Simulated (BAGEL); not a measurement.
# B3LYP/6-31G(d) (density fitting with qzvpp-jkfit, spherical functions) run of CH3O2S− (SMILES [CH2-][SH](=O)=O)

Aim: the energy change on altering one bond length of CH3O2S− at B3LYP/6-31G* (density fitting with qzvpp-jkfit, spherical functions), from 2 runs. 

The results are computed with BAGEL 1.2.2.

1 further run of the same task is left out (set aside as unsound or not needed). Runs told in other sessions of the task aren't counted.

## Step 1: The structure to begin with

The species is CH3O2S− (7 atoms), meant as a singlet with charge -1. SMILES: `[CH2-][SH](=O)=O`. The shape is that of a GFN2-xTB optimisation. This is one conformer, not always the lowest.

Bond lengths: C1–S2 1.704 Å, S2–O3 1.467 Å, S2–O4 1.469 Å, C1–H5 1.087 Å, C1–H6 1.088 Å, S2–H7 1.461 Å. Angles: C1–S2–O3 115.9°, C1–S2–O4 116.9°, O3–S2–O4 116.6°, C1–S2–H7 102.4°, O3–S2–H7 100.4°, O4–S2–H7 100.1°, S2–C1–H5 106.9°, S2–C1–H6 106.9°, H5–C1–H6 110.3°.

## Step 2: The energy at B3LYP/6-31G(d) (density fitting with qzvpp-jkfit, spherical functions)

Input file dft.json:

```json
{ "bagel" : [

{
  "title" : "molecule",
  "basis" : "6-31gs.json",
  "df_basis" : "qzvpp-jkfit",
  "angstrom" : true,
  "geometry" : [
    { "atom" : "C", "xyz" : [      -0.346750,       1.029390,      -0.259990 ] },
    { "atom" : "S", "xyz" : [       0.249720,      -0.499120,       0.200810 ] },
    { "atom" : "O", "xyz" : [       1.198800,      -1.122900,      -0.728230 ] },
    { "atom" : "O", "xyz" : [      -0.686800,      -1.399610,       0.886000 ] },
    { "atom" : "H", "xyz" : [      -0.137750,       1.143770,      -1.320870 ] },
    { "atom" : "H", "xyz" : [      -1.420590,       1.015950,      -0.086170 ] },
    { "atom" : "H", "xyz" : [       1.143370,      -0.167480,       1.308450 ] }
  ]
},

{
  "title" : "ks",
  "xc_func" : "b3lyp",
  "charge" : -1
},

{
  "title" : "print",
  "file" : "orbitals.molden",
  "orbitals" : true
}

]}
```

The basis set 6-31G* is read from a file made from the Basis Set Exchange's data (not shown).

The run is started by

```console
$ BAGEL_NUM_THREADS=1 BAGEL dft.json > dft.out
```

The program printed:

```text
* using 1 threads per process

  ===============================================================
  ===============================================================

  *** Geometry ***

  { "atom" : "C", "xyz" : [     -0.655263,      1.945265,     -0.491310 ] },
  { "atom" : "S", "xyz" : [      0.471902,     -0.943200,      0.379476 ] },
  { "atom" : "O", "xyz" : [      2.265404,     -2.121973,     -1.376155 ] },
  { "atom" : "O", "xyz" : [     -1.297864,     -2.644880,      1.674297 ] },
  { "atom" : "H", "xyz" : [     -0.260310,      2.161412,     -2.496083 ] },
  { "atom" : "H", "xyz" : [     -2.684526,      1.919867,     -0.162838 ] },
  { "atom" : "H", "xyz" : [      2.160656,     -0.316491,      2.472612 ] },

  Number of auxiliary basis functions:      411

  Since a DF basis is specified, we compute 2- and 3-index integrals:
    o Being stored without compression. Storage requirement is 0.014 GB

  Number of basis functions:       66
  Number of electrons      :       41

    * METHOD: MOLECULE                             0.16

  *** Kohn-Sham DFT ***

    * Removing 12732 points whose weight is below 1.00e-10
    * Grid points: 91610

  === Nuclear Repulsion ===
   184.8361977215

       - DIIS with orbital gradients will be used.

  === KS iteration (b3lyp / 6-31gs.json) ===
      0       -543.18238326          0.15931352           0.25
      1       -521.23386717          0.19143598           0.24
      2       -556.06420063          0.16652104           0.24
      3       -581.27602301          0.09431335           0.24
      4       -587.48330622          0.04720236           0.24
      5       -588.00872155          0.03053392           0.24
      6       -588.31625090          0.01671526           0.24
      7       -588.37098264          0.01268851           0.24
      8       -588.43444713          0.00390710           0.24
      9       -588.44008942          0.00068732           0.24
     10       -588.44015993          0.00048160           0.24
     11       -588.44024415          0.00007986           0.24
     12       -588.44024581          0.00004694           0.24
     13       -588.44024656          0.00001516           0.24
     14       -588.44024662          0.00000506           0.24
     15       -588.44024663          0.00000138           0.24
     16       -588.44024663          0.00000054           0.24
     17       -588.44024663          0.00000032           0.24
     18       -588.44024663          0.00000025           0.24
     19       -588.44024663          0.00000002           0.24
     20       -588.44024663          0.00000000           0.24
    * SCF iteration converged.

    * Permanent dipole moment:
           (    0.058629,     0.074574,     0.021321) a.u.

    * METHOD: KS                                   5.46

    * METHOD: PRINT                                0.01

  ===============================================================
```

Run time: 6 s. Hardware: 1 thread of Arm Neoverse V1, shared host; peak memory 0.31 GiB.

## Step 3: The distorted shape at the same level

Input file calc.json:

```json
{ "bagel" : [

{
  "title" : "molecule",
  "basis" : "6-31gs.json",
  "df_basis" : "qzvpp-jkfit",
  "angstrom" : true,
  "geometry" : [
    { "atom" : "C", "xyz" : [   -0.378100,    1.012233,   -0.100858 ] },
    { "atom" : "S", "xyz" : [    0.218370,   -0.516277,    0.359942 ] },
    { "atom" : "O", "xyz" : [    1.167450,   -1.140057,   -0.569098 ] },
    { "atom" : "O", "xyz" : [   -0.718150,   -1.416767,    1.045132 ] },
    { "atom" : "H", "xyz" : [   -0.137750,    1.143770,   -1.320870 ] },
    { "atom" : "H", "xyz" : [   -1.451940,    0.998793,    0.072962 ] },
    { "atom" : "H", "xyz" : [    1.112020,   -0.184637,    1.467582 ] }
  ]
},
{ "title" : "ks", "xc_func" : "b3lyp", "charge" : -1 },
{ "title" : "print", "file" : "orbitals.molden", "orbitals" : true }

]}
```

The basis set 6-31G* is read from a file made from the Basis Set Exchange's data (not shown).

The run is started by

```console
$ BAGEL_NUM_THREADS=1 BAGEL calc.json > calc.out
```

The program printed:

```text
* using 1 threads per process

  ===============================================================
  ===============================================================

  *** Geometry ***

  { "atom" : "C", "xyz" : [     -0.714505,      1.912843,     -0.190594 ] },
  { "atom" : "S", "xyz" : [      0.412659,     -0.975622,      0.680192 ] },
  { "atom" : "O", "xyz" : [      2.206161,     -2.154395,     -1.075439 ] },
  { "atom" : "O", "xyz" : [     -1.357107,     -2.677302,      1.975013 ] },
  { "atom" : "H", "xyz" : [     -0.260310,      2.161412,     -2.496083 ] },
  { "atom" : "H", "xyz" : [     -2.743769,      1.887445,      0.137878 ] },
  { "atom" : "H", "xyz" : [      2.101413,     -0.348913,      2.773328 ] },

  Number of auxiliary basis functions:      411

  Since a DF basis is specified, we compute 2- and 3-index integrals:
    o Being stored without compression. Storage requirement is 0.014 GB

  Number of basis functions:       66
  Number of electrons      :       41

    * METHOD: MOLECULE                             0.16

  *** Kohn-Sham DFT ***

    * Removing 12563 points whose weight is below 1.00e-10
    * Grid points: 91779

  === Nuclear Repulsion ===
   184.1813148583

       - DIIS with orbital gradients will be used.

  === KS iteration (b3lyp / 6-31gs.json) ===
      0       -543.43448042          0.15958619           0.25
      1       -521.86104708          0.19051858           0.24
      2       -555.05681847          0.16976118           0.24
      3       -580.67448254          0.08560250           0.24
      4       -585.27014573          0.07516415           0.24
      5       -588.00002382          0.03042523           0.24
      6       -588.29243346          0.01843563           0.24
      7       -588.30276200          0.01684713           0.24
      8       -588.42135864          0.00440878           0.24
      9       -588.42668409          0.00278434           0.24
     10       -588.42856048          0.00164946           0.24
     11       -588.42956894          0.00012488           0.24
     12       -588.42957334          0.00007522           0.24
     13       -588.42957533          0.00002036           0.24
     14       -588.42957533          0.00002207           0.24
     15       -588.42957551          0.00000168           0.24
     16       -588.42957551          0.00000058           0.24
     17       -588.42957551          0.00000038           0.24
     18       -588.42957551          0.00000017           0.24
     19       -588.42957551          0.00000003           0.24
     20       -588.42957551          0.00000002           0.24
     21       -588.42957551          0.00000001           0.24
    * SCF iteration converged.

    * Permanent dipole moment:
           (    0.068309,     0.113856,    -0.062114) a.u.

    * METHOD: KS                                   5.70

    * METHOD: PRINT                                0.01

  ===============================================================
```

It took 6 s on 1 thread of Arm Neoverse V1, shared host; peak memory 0.31 GiB.

## Step 4: What came out

Level: B3LYP/6-31G* (density fitting with qzvpp-jkfit, spherical functions).

| quantity | value |
| --- | --- |
| first shape: total energy | -588.44025 Eh |
| first shape: HOMO energy | 0.13 eV |
| first shape: LUMO energy | 6.87 eV |
| first shape: HOMO–LUMO gap (to an unbound level, set by the basis) | 6.74 eV |
| distorted shape: total energy | -588.42958 Eh |
| distorted shape: HOMO energy | 0.07 eV |
| distorted shape: LUMO energy | 6.62 eV |
| distorted shape: HOMO–LUMO gap (to an unbound level, set by the basis) | 6.55 eV |
| energy change with the C1–H5 bond stretched from 1.087 to 1.250 Å | 0.290 eV |

With the C1–H5 bond stretched from 1.087 to 1.250 Å the energy rises by 0.29 eV (6.7 kcal/mol). The first shape isn't relaxed at this level, so the change isn't measured from a minimum. The HOMO (first shape) lies at positive energy, 0.13 eV, from the functional's self-interaction, a short basis or an electron that isn't bound; only total energies against the neutral tell. The HOMO (distorted shape) lies at positive energy, 0.07 eV, from the functional's self-interaction, a short basis or an electron that isn't bound; only total energies against the neutral tell.
